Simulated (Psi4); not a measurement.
# C4H2 (1,3-butadiyne): CAM-B3LYP/aug-cc-pVDZ

Aim: the energy change on altering one bond length of C4H2 (1,3-butadiyne) at CAM-B3LYP/aug-cc-pVDZ, from 2 runs. 

The calculation is run with Psi4 1.11.

**1. The molecule**

C4H2: 6 atoms, total charge 0, spin state singlet. SMILES: `C#CC#C`. The coordinates come from a PBE0-D4/def2-TZVP relaxation.

Bond lengths: C1–C2 1.205 Å, C2–C3 1.364 Å, C3–C4 1.205 Å, C1–H5 1.064 Å, C4–H6 1.064 Å. Angles: C1–C2–C3 180.0°, C2–C3–C4 180.0°, C2–C1–H5 180.0°, C3–C4–H6 180.0°.

**2. Energy and gradient at CAM-B3LYP/aug-cc-pVDZ**

c4h2.xyz

```xyz
6
C4H2
C      1.419140    -1.102190     0.574700
C      0.512970    -0.398530     0.207720
C     -0.513080     0.398350    -0.207780
C     -1.419150     1.102170    -0.574710
H      2.219890    -1.723930     0.898960
H     -2.219770     1.724120    -0.898890
```

run.py

```python
import psi4

psi4.set_memory('2200 MB')
psi4.set_num_threads(1)
psi4.core.set_output_file('run.log', False)

with open('c4h2.xyz') as f:
    atoms = ''.join(f.readlines()[2:])
mol = psi4.geometry('0 1\n' + atoms + 'symmetry c1\nno_reorient\nno_com')

options = {'basis': 'aug-cc-pVDZ', 'reference': 'rks', 'puream': True, 'e_convergence': 1e-09, 'd_convergence': 1e-08, 'scf_type': 'pk', 'dft_radial_points': 99, 'dft_spherical_points': 590}
psi4.set_options(options)

e = psi4.gradient("cam-b3lyp")
print('gradient / Eh bohr^-1')
print(e.np.round(6))
```

Started as:

```sh
$ python run.py
```

run.log:

```text
[...]
  Running in c1 symmetry.
[...]
  Nuclear repulsion =   77.394978153830465
[...]
  Multiplicity = 1
[...]
  Nalpha       = 13
  Nbeta        = 13
[...]
    Number of basis functions: 110
[...]
   @RKS iter   1:  -153.22661274910087   -8.88234e-01   4.84415e-03 DIIS/ADIIS
[...]
   @RKS iter   9:  -153.40204195819811   -6.56541e-12   7.05587e-09 DIIS
[...]
    Orbital Energies [Eh]
    ---------------------
    Doubly Occupied:
       1A    -10.298654     2A    -10.298077     3A    -10.287940
       4A    -10.287911     5A     -0.896821     6A     -0.836647
       7A     -0.714046     8A     -0.614835     9A     -0.591539
      10A     -0.432937    11A     -0.432937    12A     -0.328800
      13A     -0.328800
[...]
  @RKS Final Energy:  -153.40204195819811
   => Energetics <=
    Nuclear Repulsion Energy =             77.3949781538304649
    One-Electron Energy =                -357.8563097529157631
    Two-Electron Energy =                 143.2044642647787782
    DFT Exchange-Correlation Energy =     -16.1451746238916307
    Empirical Dispersion Energy =           0.0000000000000000
    VV10 Nonlocal Energy =                  0.0000000000000000
    Total Energy =                       -153.4020419581981116
[...]
 Multipole Moments:
 ------------------------------------------------------------------------------------
     Multipole            Electronic (a.u.)      Nuclear  (a.u.)        Total (a.u.)
 ------------------------------------------------------------------------------------
 L = 1.  Multiply by 2.5417464519 to convert [e a0] to [Debye]
 Dipole X            :          0.0011953           -0.0011338            0.0000615
 Dipole Y            :          0.0019991           -0.0019086            0.0000905
 Dipole Z            :          0.0006979           -0.0006614            0.0000365
 Magnitude           :                                                    0.0001153
[...]
  -Total Gradient:
     Atom            X                  Y                   Z
    ------   -----------------  -----------------  -----------------
       1       -0.005240570110     0.004068664221    -0.002121761943
       2       -0.002600268545     0.002018948126    -0.001052432662
       3        0.002604786030    -0.002023335017     0.001054429413
       4        0.005234887838    -0.004066672543     0.002118848554
       5       -0.003205983425     0.002491731871    -0.001298663408
       6        0.003207148024    -0.002489336946     0.001299579957
[...]
```

On the terminal:

```text
gradient / Eh bohr^-1
[[-0.005241  0.004069 -0.002122]
 [-0.0026    0.002019 -0.001052]
 [ 0.002605 -0.002023  0.001054]
 [ 0.005235 -0.004067  0.002119]
 [-0.003206  0.002492 -0.001299]
 [ 0.003207 -0.002489  0.0013  ]]
```

Wall time 26 s (1 thread of Intel Xeon 6975P-C (Granite Rapids), shared host); peak memory 0.99 GiB.

**3. The distorted shape: a single-point energy at CAM-B3LYP/aug-cc-pVDZ**

input.dat

```
memory 2200 mb

molecule geom {
  0 1
  C      1.726976    -1.341271     0.699359
  C      0.820806    -0.637611     0.332379
  C     -0.513080     0.398350    -0.207780
  C     -1.419150     1.102170    -0.574710
  H      2.527726    -1.963011     1.023619
  H     -2.219770     1.724120    -0.898890
  symmetry c1
}

set {
  basis aug-cc-pVDZ
  puream true
  e_convergence 1e-09
  d_convergence 1e-08
  scf_type pk
  dft_radial_points 99
  dft_spherical_points 590
}

E, wfn = energy('cam-b3lyp', return_wfn=True)
```

Started as:

```sh
$ psi4 -i input.dat -o output.dat -n 1
```

output.dat:

```text
[...]
  Running in c1 symmetry.
[...]
  Nuclear repulsion =   71.353988586249386
[...]
  Multiplicity = 1
[...]
  Nalpha       = 13
  Nbeta        = 13
[...]
    Number of basis functions: 110
[...]
   @RKS iter   1:  -153.15259922278398   -1.15654e+00   5.15523e-03 ADIIS/DIIS
[...]
   @RKS iter  10:  -153.33065272914277   -1.70530e-12   7.96234e-10 DIIS
[...]
    Orbital Energies [Eh]
    ---------------------
    Doubly Occupied:
       1A    -10.332589     2A    -10.332532     3A    -10.294166
       4A    -10.294146     5A     -0.868653     6A     -0.846900
       7A     -0.653938     8A     -0.620969     9A     -0.557994
      10A     -0.402906    11A     -0.402906    12A     -0.354489
      13A     -0.354489
[...]
  @RKS Final Energy:  -153.33065272914277
   => Energetics <=
    Nuclear Repulsion Energy =             71.3539885862493861
    One-Electron Energy =                -345.7808656054694438
    Two-Electron Energy =                 137.1162328393125733
    DFT Exchange-Correlation Energy =     -16.0200085492352891
    Empirical Dispersion Energy =           0.0000000000000000
    VV10 Nonlocal Energy =                  0.0000000000000000
    Total Energy =                       -153.3306527291427699
[...]
 Multipole Moments:
 ------------------------------------------------------------------------------------
     Multipole            Electronic (a.u.)      Nuclear  (a.u.)        Total (a.u.)
 ------------------------------------------------------------------------------------
 L = 1.  Multiply by 2.5417464519 to convert [e a0] to [Debye]
 Dipole X            :         -0.0001922            0.0003054            0.0001132
 Dipole Y            :         -0.0000618            0.0000998            0.0000379
 Dipole Z            :          0.0000024           -0.0000018            0.0000006
 Magnitude           :                                                    0.0001194
[...]
```

It took 17 s on 1 thread of Intel Xeon 6975P-C (Granite Rapids), shared host; peak memory 0.98 GiB.

**4. Summary of results**

At CAM-B3LYP/aug-cc-pVDZ:

| quantity | value |
| --- | --- |
| first shape: total energy | -153.40204 Eh |
| first shape: dipole moment | 0.00 D |
| first shape: HOMO energy | -8.95 eV |
| first shape: LUMO energy | 0.15 eV |
| first shape: HOMO–LUMO gap | 9.10 eV |
| first shape: largest force on an atom | 0.358 eV/Å |
| distorted shape: total energy | -153.33065 Eh |
| distorted shape: dipole moment | 0.00 D |
| distorted shape: HOMO energy | -9.65 eV |
| distorted shape: LUMO energy | 0.45 eV |
| distorted shape: HOMO–LUMO gap | 10.10 eV |
| energy change with the C2–C3 bond stretched from 1.364 to 1.773 Å | 1.943 eV |

With the C2–C3 bond stretched from 1.364 to 1.773 Å the energy rises by 1.94 eV (187 kJ/mol). The first shape isn't relaxed at this level, so the change isn't measured from a minimum. The largest force (first shape) is 0.36 eV/Å: the shape isn't a stationary point for this species at this level.
